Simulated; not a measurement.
Input file:

```yaml
crystal:
  periodic: [false, false, false]
  atoms:
    - {symbol: B, position_ang: [0.000000, -1.455407, 0.585347]}
    - {symbol: Si, position_ang: [0.000000, 0.259390, 1.523825]}
    - {symbol: Ge, position_ang: [0.000000, 0.110375, -0.718019]}
    - {symbol: H, position_ang: [0.000000, 0.428237, 3.007464]}
basis:
  gaussian: {orbitals: STO-3G}
total_charge: 1
magnetization: {spin_polarized: true, initial_magnetization: 1}
hamiltonian: {xc: {name: r2SCAN}}
correlation: {method: ccsdtq, electrons: outside_noble_gas}
```

```sh
$ dft run in.yaml --threads 1 --pin off --events-out ev --progress --plain --max-ram 2393MiB
```

The program prints:

```
506 factors; integrals over basis functions are off by at most 4.4e-8 eV
mean field evaluation 1: about -63853.6673 eV, gradient 3.9e2 eV
mean field evaluation 2: about -63853.6276 eV, gradient 3.9e2 eV
mean field evaluation 4: about -62476.1785 eV, gradient 2.2e2 eV
mean field evaluation 8: about -64199.5881 eV, gradient 5.4e1 eV
mean field evaluation 16: about -64326.2990 eV, gradient 1.3e-1 eV
mean field evaluation 32: about -64325.2252 eV, gradient 2.9e-3 eV
mean field evaluation 64: about -64325.2252 eV, gradient 1.3e-6 eV
mean field evaluation 96: about -64326.2657 eV, gradient 5.6e-1 eV
mean field evaluation 128: about -64322.5878 eV, gradient 1.3e1 eV
mean field -64326.30015239 eV, -2363.9479286680 hartree, gradient 3.2e-6 eV, S^2 0.865006; 14 other end points of the search recorded, 0 dependent functions left out
20 core orbitals not correlated, not the lowest: weight in the atoms' cores, before any rotation towards them, 0.599 or more for the frozen orbitals, at most 0.420 for the correlated occupied ones
reference -64269.03505372 eV, -2361.8434751077 hartree; 6, 5 occupied and 7, 8 virtual orbitals, 506 factors
second order -4.35334479 eV of doubles, -0.14177900 eV of singles
cycle   1  -4.37893276 eV  change    1.2e-1 eV  update   1.4e-1
...
cycle  28  -5.30477256 eV  change    4.9e-6 eV  update   1.5e-5
cycle  29  -5.30476889 eV  change    3.7e-6 eV  update   9.9e-6
cycle  30  -5.30475878 eV  change    1.0e-5 eV  update   6.6e-6
cycle  31  -5.30475091 eV  change    7.9e-6 eV  update   4.0e-6
cycle  32  -5.30475145 eV  change   -5.4e-7 eV  update   2.8e-6
cycle  33  -5.30475285 eV  change   -1.4e-6 eV  update   1.7e-6
cycle  34  -5.30475280 eV  change    5.6e-8 eV  update   1.1e-6
cycle  35  -5.30475357 eV  change   -7.7e-7 eV  update   7.2e-7
cycle  36  -5.30475436 eV  change   -7.9e-7 eV  update   4.5e-7
cycle  37  -5.30475440 eV  change   -4.3e-8 eV  update   2.7e-7
Total energy: -64274.33980812 eV, -2362.0384212362 hartree
```

The T1 diagnostic is 0.078.

Ran on 1 thread of Intel Xeon Platinum 8488C, shared host: 79 s wall, 0.42 GiB peak host memory.
